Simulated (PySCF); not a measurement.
Theory: core-valence-separated Tamm–Dancoff BHandHLYP/aug-pcX-1 (pcseg-1 on H) in PySCF, non-relativistic, gas phase, PBE0-D3(BJ)/def2-SVP geometry. Absolute energies from this functional tend to lie a few eV below measured edges; no shift was applied.

Main lines of an unknown, eV (oscillator strength): C K: 283.6 (0.057), 283.9 (0.052), 284.3 (0.072), 285.7 (0.014), 285.8 (0.015); N K: 397.9 (0.058), 400.7 (0.072). Listed: the first five lines at most of each edge with a tenth or more of its strongest line's intensity; roots within 0.03 eV on the same or equivalent atoms are summed. Only the lowest roots were sought, and the top ones are left out.

Problem. Which candidate gives them?
A. `c1noc(C)c1`
B. `C[C@@]1(C#N)CO1`

Solution. A. 

- `Cc1ccno1`: C K: 283.6 (0.057), 283.9 (0.052), 284.3 (0.072), 285.7 (0.014), 285.8 (0.015); N K: 397.9 (0.058), 400.7 (0.072). First C line listed at 283.6 eV, hole on the aromatic CH next to a ring nitrogen (1s→π*); first N line listed at 397.9 eV, hole on the pyridine-type nitrogen.
- `C[C@@]1(C#N)CO1`: C K: 283.8 (0.058), 284.0 (0.063), 285.9 (0.012), 286.3 (0.053), 286.6 (0.027); N K: 397.1 (0.063), 397.4 (0.063), 403.0 (0.009). First C line listed at 283.8 eV, hole on the nitrile carbon (1s→π*); first N line listed at 397.1 eV, hole on the nitrile nitrogen (1s→π*).

One conformer each; other structures than these candidates weren't tested.

Of two timed runs behind this (inputs of 11 atoms), the shorter needed 13 s of wall time and the longer 32 s, on one thread of Arm Neoverse N1 or Intel Xeon 6975P-C. The hosts were shared, so the times are rough.
